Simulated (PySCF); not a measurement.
PySCF input (TPSSh/def2-TZVPD):

```python
from pyscf import gto, scf, dft

mol = gto.M(
    atom='''
    O     0.08242012   -0.65307308   -0.27251841
    C     0.05944358    0.81611492    0.02420122
    C     1.27962424   -1.22791635    0.11217570
    C    -1.41575988    1.14327758    0.16617260
    H     0.38802558    1.28228298   -0.93384472
    H     1.20119300   -2.32198246   -0.00706601
    H     2.13924714   -0.88864672   -0.50001802
    H     1.53362274   -0.98388112    1.15823764
    H    -2.08405563    0.76161145   -0.64762280
    H    -1.83735447    0.75179719    1.10337251
    H    -1.53988680    2.23454646    0.19179143
    ''',
    basis='def2-tzvpd',
    charge=-1,
    spin=0,
    verbose=4,
)

mf = dft.RKS(mol, xc='tpssh').density_fit(auxbasis='def2-universal-jkfit')
mf.grids.level = 3
mf.conv_tol = 1e-9
mf.max_cycle = 100
mf.max_memory = 1500
mf.kernel()
if not mf.converged:
    mf = mf.newton()
    mf.kernel(mf.make_rdm1())
mf.analyze()
```

End of the output:

```
Extra cycle  E= -193.75772304529  delta_E= -4.55e-13  |g|= 2.69e-06  |ddm|= 0.000117
converged SCF energy = -193.75772304529
**** SCF Summaries ****
Total Energy =                        -193.757723045290390
Nuclear Repulsion Energy =             123.459347854377157
One-electron Energy =                 -513.350233332552648
Two-electron Energy =                  196.133162432885143
Two-electron Coulomb Energy =          223.794303834507303
DFT Exchange-Correlation Energy =      -27.661141401622150
HOMO-LUMO gap [eV] =                     1.987826425920513
**** MO energy ****
MO #1   energy= -18.8408845204714  occ= 2
MO #2   energy= -9.96666564889356  occ= 2
MO #3   energy= -9.90682382775793  occ= 2
MO #4   energy= -9.88783923636211  occ= 2
MO #5   energy= -0.783828702629311 occ= 2
MO #6   energy= -0.51606171215386  occ= 2
MO #7   energy= -0.455459957792947 occ= 2
MO #8   energy= -0.345373460855015 occ= 2
MO #9   energy= -0.246813904984811 occ= 2
MO #10  energy= -0.236863108092318 occ= 2
MO #11  energy= -0.22557886059569  occ= 2
MO #12  energy= -0.188809944405932 occ= 2
MO #13  energy= -0.16162427111346  occ= 2
MO #14  energy= -0.129218080564012 occ= 2
MO #15  energy= -0.104024026172439 occ= 2
MO #16  energy= -0.0361666451667553 occ= 2
MO #17  energy= 0.0694458600741719 occ= 2
MO #18  energy= 0.14249713443629   occ= 0
MO #19  energy= 0.156804490713292  occ= 0
MO #20  energy= 0.184973937401611  occ= 0
MO #21  energy= 0.188476671144125  occ= 0
MO #22  energy= 0.203667173699002  occ= 0
MO #23  energy= 0.213419036752459  occ= 0
MO #24  energy= 0.228719800250094  occ= 0
MO #25  energy= 0.245713425542711  occ= 0
MO #26  energy= 0.249376254294094  occ= 0
MO #27  energy= 0.255511308867107  occ= 0
MO #28  energy= 0.270280847402273  occ= 0
MO #29  energy= 0.282220312266542  occ= 0
MO #30  energy= 0.291755933019892  occ= 0
MO #31  energy= 0.295449588919476  occ= 0
MO #32  energy= 0.3102267342067    occ= 0
MO #33  energy= 0.333666735780669  occ= 0
MO #34  energy= 0.337468733738015  occ= 0
MO #35  energy= 0.360310494611909  occ= 0
MO #36  energy= 0.364174689894586  occ= 0
MO #37  energy= 0.371533258259855  occ= 0
MO #38  energy= 0.378979089128006  occ= 0
MO #39  energy= 0.389500845238576  occ= 0
MO #40  energy= 0.396265519083059  occ= 0
MO #41  energy= 0.405211653694076  occ= 0
MO #42  energy= 0.410934966490767  occ= 0
MO #43  energy= 0.41870329861718   occ= 0
MO #44  energy= 0.42721435139561   occ= 0
MO #45  energy= 0.432861847140711  occ= 0
MO #46  energy= 0.442515374942143  occ= 0
MO #47  energy= 0.445830481735128  occ= 0
MO #48  energy= 0.448823851953766  occ= 0
MO #49  energy= 0.454080176164466  occ= 0
MO #50  energy= 0.456355974348104  occ= 0
MO #51  energy= 0.46570532192463   occ= 0
MO #52  energy= 0.478447648365023  occ= 0
MO #53  energy= 0.487722293192848  occ= 0
MO #54  energy= 0.495363406882083  occ= 0
MO #55  energy= 0.504965198170507  occ= 0
MO #56  energy= 0.512028276768446  occ= 0
MO #57  energy= 0.520158728337438  occ= 0
MO #58  energy= 0.522475161834397  occ= 0
MO #59  energy= 0.527764688453417  occ= 0
MO #60  energy= 0.552016799917059  occ= 0
MO #61  energy= 0.566249802859689  occ= 0
MO #62  energy= 0.569567518283221  occ= 0
MO #63  energy= 0.575680639442988  occ= 0
MO #64  energy= 0.59294487001858   occ= 0
MO #65  energy= 0.599042378837368  occ= 0
MO #66  energy= 0.601459701212828  occ= 0
MO #67  energy= 0.623283751780084  occ= 0
MO #68  energy= 0.63084417862961   occ= 0
MO #69  energy= 0.638076412292013  occ= 0
MO #70  energy= 0.64923504886845   occ= 0
MO #71  energy= 0.659837816140893  occ= 0
MO #72  energy= 0.689557667839716  occ= 0
MO #73  energy= 0.708985056454128  occ= 0
MO #74  energy= 0.714945732144631  occ= 0
MO #75  energy= 0.751155161942594  occ= 0
MO #76  energy= 0.76485642071886   occ= 0
MO #77  energy= 0.775344268080523  occ= 0
MO #78  energy= 0.789732085699281  occ= 0
MO #79  energy= 0.812260246640866  occ= 0
MO #80  energy= 0.816665077044282  occ= 0
MO #81  energy= 0.825970824823097  occ= 0
MO #82  energy= 0.838886197962914  occ= 0
MO #83  energy= 0.858610763050861  occ= 0
MO #84  energy= 0.863081736801121  occ= 0
MO #85  energy= 0.877066216036972  occ= 0
MO #86  energy= 0.887323953787229  occ= 0
MO #87  energy= 0.895122932477158  occ= 0
MO #88  energy= 0.91398561050581   occ= 0
MO #89  energy= 0.927258289288948  occ= 0
MO #90  energy= 0.939714646396699  occ= 0
MO #91  energy= 0.965270701804869  occ= 0
MO #92  energy= 1.0000997855934    occ= 0
MO #93  energy= 1.04066237136493   occ= 0
MO #94  energy= 1.0560066732482    occ= 0
MO #95  energy= 1.07932823059935   occ= 0
MO #96  energy= 1.124739030114     occ= 0
MO #97  energy= 1.15509122065511   occ= 0
MO #98  energy= 1.1599256670753    occ= 0
MO #99  energy= 1.18850441374029   occ= 0
MO #100 energy= 1.20767331480627   occ= 0
MO #101 energy= 1.23747180409408   occ= 0
MO #102 energy= 1.2821596784248    occ= 0
MO #103 energy= 1.29983930898083   occ= 0
MO #104 energy= 1.31660811815554   occ= 0
MO #105 energy= 1.36817953775826   occ= 0
MO #106 energy= 1.37959775873568   occ= 0
MO #107 energy= 1.40675031831103   occ= 0
[...]
```

It need not be the lowest isomer of its formula. Whether it binds its extra electron was not tested at this geometry.
